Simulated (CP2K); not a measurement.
# UPBE0/TZV2P-MOLOPT-PBE0-GTH (core potential) run of PH2 (SMILES [PH2])

What is the energy change on altering one bond length of PH2 at UPBE0/TZV2P-MOLOPT-PBE0-GTH (core potential)? 

Program for the calculation: CP2K 2026.2.

1 further run of the same task is left out (set aside as unsound or not needed).

## (1) The system as given

PH2: 3 atoms, total charge 0, spin state doublet. As SMILES, `[PH2]`. The coordinates come from a PBE0-D4/def2-TZVP relaxation.

Bond lengths: P1–H2 1.424 Å, P1–H3 1.424 Å. Angles: H2–P1–H3 91.5°.

## (2) The energy at UPBE0/TZV2P-MOLOPT-PBE0-GTH (core potential)

The input, run.inp:

```
&global
 project run
 run_type ENERGY
 print_level MEDIUM
&end global

&force_eval
 method QS
 &dft
  basis_set_file_name BASIS_MOLOPT_UZH
  basis_set_file_name BASIS_ADMM_UZH
  potential_file_name POTENTIAL_UZH
  multiplicity 2
  unrestricted_kohn_sham T
  &qs
   method GPW
   eps_default 1.0E-10
  &end qs
  &mgrid
   cutoff 400
   rel_cutoff 50
   ngrids 4
  &end mgrid
  &poisson
   periodic NONE
   poisson_solver MULTIPOLE
  &end poisson
  &scf
   scf_guess ATOMIC
   eps_scf 1.0E-06
   max_scf 150
   added_mos 3
   &diagonalization
    algorithm STANDARD
   &end diagonalization
   &mixing
    method DIRECT_P_MIXING
    alpha 0.4
   &end mixing
  &end scf
  &xc
   &xc_functional
    &pbe
     scale_x 0.75
     scale_c 1.0
    &end pbe
   &end xc_functional
   &hf
    fraction 0.25
    &screening
     eps_schwarz 1.0E-09
    &end screening
    &memory
     max_memory 1050
    &end memory
   &end hf
  &end xc
  &auxiliary_density_matrix_method
   admm_type ADMMS
   exch_correction_func PBEX
  &end auxiliary_density_matrix_method
  &print
   &moments
    periodic F
    reference COM
    max_moment 1
   &end moments
   &mo ON
    energies T
    occupation_numbers T
    ndigits 6
    &each
     qs_scf 0
    &end each
    add_last NUMERIC
   &end mo
   &hirshfeld OFF
   &end hirshfeld
  &end print
 &end dft
 &subsys
  &cell
   abc 8.2 8.8 7.7
   periodic NONE
  &end cell
  &coord
   UNIT bohr
   P      0.9934857    -0.5846246     0.4879462
   H      0.2166382     1.9870281     0.3340091
   H     -1.2101239    -1.4024036    -0.8219742
  &end coord
  &topology
   &center_coordinates
   &end center_coordinates
  &end topology
  &kind P
   basis_set ORB TZV2P-MOLOPT-PBE0-GTH-q5
   basis_set AUX_FIT admm-tzp-q5
   potential GTH-PBE0-q5
  &end kind
  &kind H
   basis_set ORB TZV2P-MOLOPT-PBE0-GTH-q1
   basis_set AUX_FIT admm-tzp-q1
   potential GTH-PBE0-q1
  &end kind
 &end subsys
&end force_eval
```

Run with:

```
$ OMP_NUM_THREADS=1 cp2k.psmp run.inp > run.out
```

The program printed:

```text
CP2K| version string:                                       CP2K version 2026.2
[...]
 GLOBAL| Method name                                                        CP2K
[...]
 GLOBAL| Run type                                                         ENERGY
[...]
 DFT| Spin unrestricted (spin-polarized) Kohn-Sham calculation               UKS
 DFT| Multiplicity                                                             2
[...]
 DFT| Charge                                                                   0
[...]
 FUNCTIONAL| PBE:
 QS| Method:                                                                 GPW
[...]
 QS| Density cutoff [a.u.]:                                                200.0
[...]
 QS| Relative density cutoff [a.u.]:                                        25.0
[...]
                             - Atoms:                                          3
[...]
                             - Spherical basis functions:                     57
[...]
 Number of electrons:                                                          4
[...]
     1 P_Mix/Diag. 0.40E+00    2.6     0.57521463        -7.1742037368 -7.17E+00
[...]
    16 DIIS/Diag.  0.41E-06    2.5     0.00000087        -7.7291602982 -1.98E-11
  *** SCF run converged in    16 steps ***
[...]
  Overlap energy of the core charge distribution:               0.00000001561414
  Self energy of the core charge distribution:                -19.94356736489884
  Core Hamiltonian energy:                                      4.49832560944216
  Hartree energy:                                              10.04315976361332
  Exchange-correlation energy:                                 -1.79327635967971
  Hartree-Fock Exchange energy:                                -0.53380196226593
  Total energy:                                                -7.72916029817486
[...]
  Ideal and single determinant S**2 :                    0.750000       0.758130
[...]
                     Mulliken Population Analysis
 #  Atom  Element  Kind  Atomic population (alpha,beta) Net charge  Spin moment
       1     P        1         3.022854     1.982188    -0.005042     1.040666
       2     H        2         0.488861     0.509191     0.001948    -0.020330
       3     H        2         0.488284     0.508621     0.003094    -0.020337
 # Total charge and spin        4.000000     3.000000    -0.000000     1.000000
[...]
  Dipole moment [Debye]
    X= -0.5803614E+00 Y=  0.3346879E+00 Z= -0.2873031E+00  Total=      0.7289571
 ENERGY| Total FORCE_EVAL ( QS ) energy [hartree]             -7.729160298174863
[...]
```

Run time: 41 s. Hardware: 1 thread of Arm Neoverse V2, shared host; peak memory 0.73 GiB.

## (3) The distorted shape, same level

The input, molecule.inp:

```
&FORCE_EVAL
  METHOD QS
  &DFT
    BASIS_SET_FILE_NAME BASIS_MOLOPT_UZH
    BASIS_SET_FILE_NAME BASIS_ADMM_UZH
    POTENTIAL_FILE_NAME POTENTIAL_UZH
    MULTIPLICITY 2
    UKS T
    &QS
      METHOD GPW
      EPS_DEFAULT 1.0E-10
    &END QS
    &MGRID
      CUTOFF 400
      REL_CUTOFF 50
      NGRIDS 4
    &END MGRID
    &POISSON
      PERIODIC NONE
      POISSON_SOLVER MULTIPOLE
    &END POISSON
    &SCF
      SCF_GUESS ATOMIC
      EPS_SCF 1.0E-06
      MAX_SCF 30
      &OT
        MINIMIZER DIIS
        PRECONDITIONER FULL_ALL
      &END OT
      &OUTER_SCF
        EPS_SCF 1.0E-06
        MAX_SCF 8
      &END OUTER_SCF
    &END SCF
    # functional
    &XC
      &XC_FUNCTIONAL
        &PBE
          SCALE_X 0.75
          SCALE_C 1.0
        &END PBE
      &END XC_FUNCTIONAL
      &HF
        FRACTION 0.25
        &SCREENING
          EPS_SCHWARZ 1.0E-09
        &END SCREENING
        &MEMORY
          MAX_MEMORY 1050
        &END MEMORY
      &END HF
    &END XC
    &AUXILIARY_DENSITY_MATRIX_METHOD
      ADMM_TYPE ADMMS
      EXCH_CORRECTION_FUNC PBEX
    &END AUXILIARY_DENSITY_MATRIX_METHOD
    # extra output
    &PRINT
      &MOMENTS
        PERIODIC F
        REFERENCE COM
        MAX_MOMENT 1
      &END MOMENTS
      &MO_CUBES
        NLUMO 5
        NHOMO -1
        WRITE_CUBE F
      &END MO_CUBES
      &HIRSHFELD OFF
      &END HIRSHFELD
    &END PRINT
  &END DFT
  # atoms, cell and kinds
  &SUBSYS
    &CELL
      ABC 8.2 10.4 7.7
      PERIODIC NONE
    &END CELL
    &COORD
      P      1.019026    -1.942362     0.355960
      H      0.114640     1.051490     0.176750
      H     -0.147074    -2.375112    -0.337220
    &END COORD
    &TOPOLOGY
      &CENTER_COORDINATES
      &END CENTER_COORDINATES
    &END TOPOLOGY
    &KIND P
      BASIS_SET ORB TZV2P-MOLOPT-PBE0-GTH-q5
      BASIS_SET AUX_FIT admm-tzp-q5
      POTENTIAL GTH-PBE0-q5
    &END KIND
    &KIND H
      BASIS_SET ORB TZV2P-MOLOPT-PBE0-GTH-q1
      BASIS_SET AUX_FIT admm-tzp-q1
      POTENTIAL GTH-PBE0-q1
    &END KIND
  &END SUBSYS
&END FORCE_EVAL

&GLOBAL
  PROJECT_NAME molecule
  RUN_TYPE ENERGY
  PRINT_LEVEL MEDIUM
&END GLOBAL
```

Run with:

```
$ OMP_NUM_THREADS=1 cp2k.psmp molecule.inp > molecule.out
```

The program printed, cut to the lines that bear on the results:

```text
CP2K| version string:                                       CP2K version 2026.2
[...]
 GLOBAL| Method name                                                        CP2K
[...]
 GLOBAL| Run type                                                         ENERGY
[...]
 DFT| Spin unrestricted (spin-polarized) Kohn-Sham calculation               UKS
 DFT| Multiplicity                                                             2
[...]
 DFT| Charge                                                                   0
[...]
 FUNCTIONAL| PBE:
 QS| Method:                                                                 GPW
[...]
 QS| Density cutoff [a.u.]:                                                200.0
[...]
 QS| Relative density cutoff [a.u.]:                                        25.0
[...]
                             - Atoms:                                          3
[...]
                             - Spherical basis functions:                     57
[...]
 Number of electrons:                                                          4
[...]
     1 OT DIIS     0.15E+00    3.0     0.11252731        -7.1378909492 -7.14E+00
[...]
    30 OT DIIS     0.15E+00    2.9     0.00000064        -7.6062079257 -2.35E-10
  *** SCF run converged in    30 steps ***
[...]
  Overlap energy of the core charge distribution:               0.00000000780743
  Self energy of the core charge distribution:                -19.94356736489884
  Core Hamiltonian energy:                                      4.41315844818569
  Hartree energy:                                              10.18501022784192
  Exchange-correlation energy:                                 -1.73534889390950
  Hartree-Fock Exchange energy:                                -0.52546035073047
  Total energy:                                                -7.60620792570376
[...]
                     Mulliken Population Analysis
 #  Atom  Element  Kind  Atomic population (alpha,beta) Net charge  Spin moment
       1     P        1         3.503573     1.513440    -0.017013     1.990133
       2     H        2         0.012939     0.975405     0.011657    -0.962466
       3     H        2         0.483488     0.511155     0.005357    -0.027668
[...]
  Dipole moment [Debye]
    X= -0.4824487E+00 Y= -0.1310944E+00 Z= -0.2837097E+00  Total=      0.5748336
[...]
 HOMO - LUMO gap [eV] :    6.089431
 ENERGY| Total FORCE_EVAL ( QS ) energy [hartree]             -7.606207925703758
[...]
```

Wall time 90 s (1 thread of Arm Neoverse V2, shared host); peak memory 0.83 GiB.

## (4) What came out

Level: UPBE0/TZV2P-MOLOPT-PBE0-GTH (core potential).

| quantity | value |
| --- | --- |
| first shape: total energy | -7.72916 Eh |
| first shape: dipole moment | 0.73 D |
| first shape: HOMO energy (highest over α and β) | -7.22 eV |
| first shape: LUMO energy (lowest over α and β) | -2.91 eV |
| first shape: ⟨S²⟩ | 0.758 |
| distorted shape: total energy | -7.60621 Eh |
| distorted shape: dipole moment | 0.57 D |
| distorted shape: HOMO energy (highest over α and β) | -7.38 eV |
| distorted shape: LUMO energy (lowest over α and β) | -2.74 eV |
| distorted shape: ⟨S²⟩ | 1.691 |
| energy change with the P1–H2 bond stretched from 1.424 to 3.133 Å | 3.346 eV |

What this shows: With the P1–H2 bond stretched from 1.424 to 3.133 Å the energy rises by 3.35 eV (323 kJ/mol). ⟨S²⟩ (distorted shape) is 1.69 where a pure doublet has 0.75: the reference is spin-contaminated.
